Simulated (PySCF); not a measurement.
Isomers of C5H9Cl side by side.

PySCF, CAM-B3LYP/def2-SVPD, density fitting, gas phase; each molecule at its own GFN2-xTB geometry, one conformer. Singlet excitations by full TDDFT with frozen cores and triplets by Tamm–Dancoff TDDFT. 

Torsions of the conformers computed, which needn't be the lowest (atom-mapped SMILES):
- `[CH3:1]/[CH:2]=[C:3](/[Cl:4])[CH2:5][CH3:6]`: C2–C3–C5–C6 -96°
- `[CH3:1][CH2:2]/[CH:3]=[CH:4]\[CH2:5][Cl:6]`: C1–C2–C3–C4 144°, C3–C4–C5–Cl6 80°
- `[CH2:1]=[CH:2][C@@H:3]([CH3:4])[CH2:5][Cl:6]`: C1–C2–C3–C4 120°, C2–C3–C5–Cl6 174°
- `[CH3:1][CH2:2]/[CH:3]=[C:4](\[CH3:5])[Cl:6]`: C1–C2–C3–C4 108°
- `[CH3:1][CH2:2]/[CH:3]=[CH:4]/[CH2:5][Cl:6]`: C1–C2–C3–C4 -121°, C3–C4–C5–Cl6 -112°

Reference: `C/C=C(/Cl)CC`, with HOMO energy -8.20 eV, LUMO energy 1.14 eV, lowest singlet excitation 6.35 eV, lowest triplet excitation 4.16 eV, mean polarisability 75.8 au and dipole moment 2.10 D.

Changes against it:

```json
{"molecule": "CC/C=C(\\C)Cl", "Δ electronic energy (kcal/mol)": "-0.3", "Δ HOMO energy (eV)": "-0.05", "Δ LUMO energy (eV)": "-0.05", "Δ lowest singlet excitation (eV)": "+0.04", "Δ lowest triplet excitation (eV)": "+0.05", "Δ mean polarisability (au)": "+1.1", "Δ dipole moment (D)": "+0.07"}
{"molecule": "CC/C=C/CCl", "Δ electronic energy (kcal/mol)": "+1.5", "Δ HOMO energy (eV)": "-0.61", "Δ LUMO energy (eV)": "-0.39", "Δ lowest singlet excitation (eV)": "+0.34", "Δ lowest triplet excitation (eV)": "+0.16", "Δ mean polarisability (au)": "+2.5", "Δ dipole moment (D)": "+0.32"}
```

Rows whose labels were lost:

| row | Δ electronic energy (kcal/mol) | Δ HOMO energy (eV) | Δ LUMO energy (eV) | Δ lowest singlet excitation (eV) | Δ lowest triplet excitation (eV) | Δ mean polarisability (au) | Δ dipole moment (D) |
| --- | --- | --- | --- | --- | --- | --- | --- |
| P | +3.2 | -0.91 | -0.23 | +0.83 | +0.33 | +0.1 | -0.17 |
| Q | +3.8 | -0.54 | -0.60 | +0.01 | -0.06 | +0.7 | -0.04 |

Question: Which row belongs to which of `CC/C=C\CCl` and `C=C[C@@H](C)CCl`?

Answer: P = `C=C[C@@H](C)CCl` and Q = `CC/C=C\CCl`. P and Q are told apart most clearly by the lowest singlet excitation (+0.83 against +0.01 eV).

Time and hardware: 5 timed runs behind this (TDDFT CAM-B3LYP/def2-SVPD; inputs of 15 atoms) needed 40 to 44 s of wall time each (median 44 s), on one thread of Arm Neoverse V1 (where recorded). Some hosts were shared, so the times are rough.
